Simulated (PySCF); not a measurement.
**NF3 (nitrogen trifluoride): SVWN5/STO-6G**

Aim: the vertical ionisation energy of NF3 (nitrogen trifluoride) at SVWN5/STO-6G, from 2 runs. The job is set up through a Python script.

Program for the calculation: PySCF 2.14.0.

6 further runs of the same task are left out: 6 set aside as unsound or not needed.

### 1 The structure to begin with

NF3 has 4 atoms, charge 0, and is taken as a singlet. As SMILES, `FN(F)F`. The coordinates come from a GFN2-xTB relaxation.

Bond lengths: F1–N2 1.359 Å, N2–F3 1.359 Å, N2–F4 1.359 Å. Angles: F1–N2–F3 103.3°, F1–N2–F4 103.2°, F3–N2–F4 103.2°.

### 2 A single-point energy at SVWN5/STO-6G

The input, job.py:

```python
# FN(F)F
from pyscf import gto, dft

mol = gto.Mole()
mol.atom = 'F 0.623050 -0.000560 1.070480; N 0.341300 -0.071640 -0.257040; F -0.635810 -1.014280 -0.318110; F -0.328540 1.086490 -0.495330'
mol.basis = 'sto-6g'
mol.max_memory = 1860
mol.verbose = 3
mol.build()

mf = dft.RKS(mol, xc='svwn')
mf.conv_tol = 1e-10
mf.grids.level = 5
mf.kernel()
if not mf.converged:
    mf = mf.newton().run(mf.mo_coeff, mf.mo_occ)

etot = mf.e_tot
print(f'total energy: {etot:.8f} hartree')
```

Run with:

```sh
$ OMP_NUM_THREADS=1 python job.py
```

Standard output:

```text
converged SCF energy = -350.014849640985
total energy: -350.01484964 hartree
```

Run time: 2.6 s. Hardware: 1 thread of Intel Xeon Platinum 8375C at 2.90GHz (Ice Lake), shared host; peak memory 0.14 GiB.

### 3 The doublet cation, same level

The input, job.py:

```python
from pyscf import gto, dft

system = gto.M(
    atom=[
    ('F', (0.623050, -0.000560, 1.070480)),
    ('N', (0.341300, -0.071640, -0.257040)),
    ('F', (-0.635810, -1.014280, -0.318110)),
    ('F', (-0.328540, 1.086490, -0.495330)),
],
    max_memory=1860,
    charge=1,
    spin=1,
    basis='sto-6g',
    verbose=3,
)

mf = dft.UKS(system)
mf.xc = 'svwn'
mf.grids.level = 5
mf.conv_tol = 1e-10
mf.kernel()
if not mf.converged:
    mf = mf.newton().run(mf.mo_coeff, mf.mo_occ)

energy = mf.e_tot
print(f'total energy: {energy:.8f} hartree')
```

Run with:

```sh
$ OMP_NUM_THREADS=1 python job.py
```

Standard output:

```text
converged SCF energy = -349.698930986532  <S^2> = 0.75110545  2S+1 = 2.0011051
total energy: -349.69893099 hartree
```

It took 3.9 s on 1 thread of Intel Xeon Platinum 8375C at 2.90GHz (Ice Lake), shared host; peak memory 0.14 GiB.

### 4 Results

At SVWN5/STO-6G:

| quantity | value |
| --- | --- |
| singlet NF3: total energy | -350.01485 Eh |
| singlet NF3: dipole moment | 0.64 D |
| singlet NF3: HOMO energy | -2.74 eV |
| singlet NF3: LUMO energy | 4.34 eV |
| singlet NF3: HOMO–LUMO gap | 7.08 eV |
| doublet cation: total energy | -349.69893 Eh |
| doublet cation: HOMO energy (highest over α and β) | -15.36 eV |
| doublet cation: LUMO energy (lowest over α and β) | -14.41 eV |
| doublet cation: ⟨S²⟩ | 0.751 |
| vertical ionisation energy (to the doublet cation) | 8.597 eV |

In words: The vertical ionisation energy comes to 8.60 eV (198 kcal/mol). The negative HOMO energy of the first species, 2.74 eV, lies 5.85 eV below that difference. In a minimal basis such a difference can be off by several eV, whatever the method.
